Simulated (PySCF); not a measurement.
# [O2]− (superoxide) at UB3LYP/6-31G(d) (spherical functions)

What is the vertical doublet–quartet gap of [O2]− (superoxide) at UB3LYP/6-31G* (spherical functions)? Input form: a Python script.

The calculation is run with PySCF 2.14.0.

2 further runs of the same task are left out: 2 set aside as unsound or not needed. Runs told in other sessions of the task aren't counted.

## Step 1: The system as given

The species is [O2]− (2 atoms), meant as a doublet with charge -1. As SMILES, `[O][O-]`. The shape is that of a GFN2-xTB optimisation.

Bond lengths: O1–O2 1.341 Å.

## Step 2: The energy at UB3LYP/6-31G(d) (spherical functions)

job.py

```python
from pyscf import gto, dft

mol = gto.M(
    atom='O 0.000000 0.000000 0.000000; O 0.000000 0.000000 1.341480',
    charge=-1,
    spin=1,
    max_memory=1860,
    basis='6-31g*',
    verbose=3,
)

myscf = dft.UKS(mol, xc='b3lyp')
myscf.conv_tol = 1e-10
myscf.grids.level = 5
myscf.kernel()
if not myscf.converged:
    myscf = myscf.newton().run(myscf.mo_coeff, myscf.mo_occ)

energy = myscf.e_tot
print('Final energy', energy)
```

Started as:

```console
$ OMP_NUM_THREADS=1 python job.py
```

Log:

```text
WARN: HOMO -0.272684220424416 >= LUMO -0.272684220424415

converged SCF energy = -150.294942240276  <S^2> = 0.75278865  2S+1 = 2.0027867
Final energy -150.29494224027593
```

It took 2.6 s on 1 thread of Arm Neoverse V1, shared host; peak memory 0.2 GiB.

## Step 3: The quartet

start.xyz

```xyz
2

O      0.000000     0.000000     0.000000
O      0.000000     0.000000     1.341480
```

run.py

```python
from pyscf import gto, dft

mol = gto.Mole()
mol.atom = 'start.xyz'
mol.charge = -1
mol.max_memory = 1860
mol.spin = 3
mol.basis = '6-31g*'
mol.verbose = 3
mol.build()

mf = dft.UKS(mol)
mf.xc = 'b3lyp'
mf.grids.level = 5
mf.conv_tol = 1e-10
mf.kernel()
if not mf.converged:
    mf = mf.newton().run(mf.mo_coeff, mf.mo_occ)

e_final = mf.e_tot
print('Final energy', e_final)
```

Started as:

```console
$ OMP_NUM_THREADS=1 python run.py
```

Log:

```text
WARN: HOMO 0.0267357746790968 >= LUMO -0.272684220424418

WARN: HOMO 0.500623361276408 >= LUMO 0.393537574012543

WARN: HOMO 0.373030672743376 >= LUMO 0.285029275666497

WARN: HOMO 0.373088586752809 >= LUMO 0.288122681970757

WARN: HOMO 0.372511616562015 >= LUMO 0.288911497350097

WARN: HOMO 0.372665179455631 >= LUMO 0.289088249335284

WARN: HOMO 0.37265767175277 >= LUMO 0.289086336517621

WARN: HOMO 0.372658785978518 >= LUMO 0.289086909511971

WARN: HOMO 0.372658856498906 >= LUMO 0.289087018616237

converged SCF energy = -150.085035251496  <S^2> = 3.7592151  2S+1 = 4.0046049
Final energy -150.08503525149638
```

It took 2.6 s on 1 thread of Arm Neoverse V1, shared host; peak memory 0.2 GiB.

## Step 4: Outcome

At UB3LYP/6-31G* (spherical functions):

```
                                        quantity          value
                           doublet: total energy  -150.29494 Eh
     doublet: HOMO energy (highest over α and β)        4.26 eV
      doublet: LUMO energy (lowest over α and β)        7.21 eV
                                   doublet: ⟨S²⟩          0.753
                           quartet: total energy  -150.08504 Eh
     quartet: HOMO energy (highest over α and β)       10.14 eV
                                   quartet: ⟨S²⟩          3.759
vertical energy of the quartet above the doublet       5.712 eV
```

What this shows: At this shape the quartet lies 5.71 eV (551 kJ/mol) above the doublet. For an anion a state so high probably lies above electron detachment. The HOMO (doublet) lies at positive energy, 4.26 eV, from the functional's self-interaction, a short basis or an electron that isn't bound; only total energies against the neutral tell. The HOMO (quartet) lies at positive energy, 10.14 eV, from the functional's self-interaction, a short basis or an electron that isn't bound; only total energies against the neutral tell.
